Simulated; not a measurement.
The first iterations of a band of BClH2 + H (5 atoms, charge 0, multiplicity 2).

Theory: UKS B3LYP-D4/def2-SVP.

| Quantity | Value |
| --- | --- |
| movable images | 5 |
| climbing image | yes |
| spring | 5.0 eV/Å² |
| optimiser | quadratic models (default) |
| start path | through a guess of the saddle point |
| force threshold | 0.05 eV/Å |
| iteration limit | 60 |
| end points | relaxed |

First end point:

```xyz
5
Properties=species:S:1:pos:R:3
B 0.000 0.000 -0.162
Cl 0.000 0.000 1.584
H 1.058 0.000 -0.730
H -1.058 0.000 -0.730
H 0.000 0.000 4.737
```

Last end point:

```xyz
5
Properties=species:S:1:pos:R:3
B 0.000 0.000 -0.505
Cl 0.000 0.000 2.974
H 1.087 0.000 -1.018
H -1.087 0.000 -1.018
H 0.000 0.000 4.267
```

| iteration | highest image above the first end (eV) | largest band force component (eV/Å) |
| --- | --- | --- |
| 1 | 1.570 | 2.788 |
| 2 | 1.447 | 2.029 |

**Question.** Does the band converge within its limit, and where does its top end?

**Answer.** The run converged. It ended after 8 iterations with the highest image 1.357 eV above the first end. A vibrational analysis at the climbing image gives 2 clearly imaginary modes (696i, 490i cm⁻¹): a point of higher order, so a lower path passes nearby.

The run took 52 s on 1 thread of Arm Neoverse V2, with other jobs on the host, peak memory 0.1 GiB.
